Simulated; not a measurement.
Reaction: CH6Si (SMILES C[SiH3]) → CH5Si (SMILES C[SiH2], doublet) + H (doublet) (the H-Si bond breaks)
Each species at its own B3LYP-D3(BJ)/def2-TZVP minimum.

Total energies in hartree. Open shells are spin-unrestricted; no spin-orbit coupling. Correlated methods leave the cores frozen. No relativity. Where a partner has so few electrons that a lower coupled-cluster level is exact, that level stands in.

```tsv
species	HF/cc-pV(T+d)Z	CCSD(T)/cc-pV(T+d)Z	HF/cc-pV(Q+d)Z	CCSD(T)/cc-pV(Q+d)Z	CCSD(T)/cc-pV(D+d)Z	CCSDT(Q)/cc-pV(D+d)Z
1: CH6Si (methylsilane, SMILES C[SiH3])	-330.32571	-330.69426	-330.33210	-330.71844	-330.60793	-330.60911
2: CH5Si (SMILES C[SiH2], doublet)	-329.70328	-330.04134	-329.70928	-330.06385	-329.96032	-329.96156
3: H (doublet)	-0.49981	-0.49981	-0.49995	-0.49995	-0.49928	-0.49928
```

Q: Work out the bond dissociation energy (enthalpy at 298 K, B3LYP-D3(BJ) rigid-rotor harmonic-oscillator terms) in kcal/mol: take Hartree-Fock from cc-pV(Q+d)Z, extrapolate the CCSD(T) correlation energy as X^-3 (X = 3, 4), and add CCSDT(Q) - CCSD(T) in cc-pV(D+d)Z. The further terms named in the bracket sum to -0.00748 hartree. 1 hartree = 627.51 kcal/mol.

A: 
Species 1: correlation (64·(-0.38634) - 27·(-0.36855))/37 = -0.39932; step -0.00118; E1 = -330.33210 + (-0.39932) + (-0.00118) = -330.73260
Species 2: correlation (64·(-0.35457) - 27·(-0.33806))/37 = -0.36662; step -0.00124; E2 = -329.70928 + (-0.36662) + (-0.00124) = -330.07714
Species 3: correlation (64·(0.00000) - 27·(0.00000))/37 = 0.00000; step +0.00000; E3 = -0.49995 + (0.00000) + (+0.00000) = -0.49995
-1·E1 +1·E2 +1·E3 -0.00748 = 0.14803 hartree = 92.9 kcal/mol.
